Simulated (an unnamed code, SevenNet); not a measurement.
# How the equilibrium lattice constant a of HgI₂ (P4₂/nmc, No. 137) moves with the method

No measured value is used here.

| level (code) | value (Å) |
|---|---|
| SevenNet-0 | 4.543 |
| LDA (unnamed code) | ? |
| PBE (unnamed code) | ? |
| PBEsol (unnamed code) | 4.399 |
| PBE-D3(BJ) (unnamed code) | 4.412 |
| PBE-D4 (unnamed code) | ? |
| r²SCAN (unnamed code) | 4.450 |
| r²SCAN-D4 (unnamed code) | 4.430 |
| r²SCAN+rVV10 (unnamed code) | 4.399 |

### Question
What belongs in the gaps?

### Answer

- LDA (unnamed code), value (Å): 4.339
- PBE (unnamed code), value (Å): 4.513
- PBE-D4 (unnamed code), value (Å): 4.405

Density-functional levels without +SOC have no spin–orbit coupling. SevenNet-0, LDA, PBE, PBEsol, PBE-D3(BJ), PBE-D4, r²SCAN, r²SCAN-D4, r²SCAN+rVV10: the relaxation could not lower the start's symmetry, so the cell can be a saddle point above a distorted one. The unnamed code's density-functional and Hartree–Fock values are scalar-relativistic unless marked +SOC, with PAW data made under PBE.

Machine-learned potentials (SevenNet-0) are trained on DFT data: a solid inside that data is no test of them.
